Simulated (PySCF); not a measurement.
A species of formula C3H4FN has this rotational fingerprint, computed with PBE0-D3(BJ)/def2-SVP geometry optimisation, gas phase (PySCF):

| Item | Value |
| --- | --- |
| Rotational constants | A = 27902, B = 2283, C = 2168 MHz |
| Dipole components | \|μa\| = 2.00 D, \|μb\| = 0.59 D, \|μc\| = 0.00 D |
| Inertial defect | -6.39 u·Å² |
| κ | -0.99 |

Task: Which candidate fits, each taken in the one conformer that was computed?
A. `[H]/[N:1]=[CH:2]\[CH:3]=[CH:4]\[F:5]` with N1–C2–C3–C4 180°
B. `[CH2:1]=[N:2]/[CH:3]=[CH:4]/[F:5]` with C1–N2–C3–C4 180°
C. `[H]/[N:5]=[CH:4]\[C:2](=[CH2:1])[F:3]` with C1–C2–C4–N5 0°
D. `[F:1][CH2:2][C:3]1=[N:4][CH2:5]1` with F1–C2–C3–N4 164°
E. `[N:1]#[C:2][CH2:3][CH2:4][F:5]` with C2–C3–C4–F5 180°

Result: E. It is N#CCCF, a near-prolate asymmetric top, point group Cs. The candidates at the same level (rigid rotor, commonest isotopes):

```
        SMILES  A (MHz)  B (MHz)  C (MHz)  μa (D)  μb (D)  μc (D)  Δ (u·Å²)  point group                        rotor
     C=N/C=C/F    39376     2321     2192    1.00    0.69    0.00      0.00           Cs  near-prolate asymmetric top
      FCC1=NC1    14960     3363     2870    1.03    0.16    0.59     -7.96           C1  near-prolate asymmetric top
 [H]/N=C\C=C\F    37406     2190     2069    1.61    0.01    0.00      0.00           Cs  near-prolate asymmetric top
        N#CCCF    27902     2283     2168    2.00    0.59    0.00     -6.39           Cs  near-prolate asymmetric top
[H]/N=C\C(=C)F     9921     4134     2918    0.94    1.67    0.00      0.00           Cs               asymmetric top
```

`[H]/N=C\C=C\F` has A 34 % too high; `[H]/N=C\C(=C)F` has B 81 % too high; `FCC1=NC1` has B 47 % too high; `C=N/C=C/F` has A 41 % too high. In the right answer the mirror of this Cs structure is the ab plane, so μc vanishes by symmetry (the 0.01 D computed is a residue). No structure here is proved a minimum.

Timing: 5 timed runs behind this (PBE0-D3(BJ)/def2-SVP geometry optimisation; inputs of 9 atoms) took 7.3 to 27 s of wall time each (median 13 s), on one thread of Arm Neoverse V2 (where recorded). Some hosts were shared with other jobs, which can slow a run.
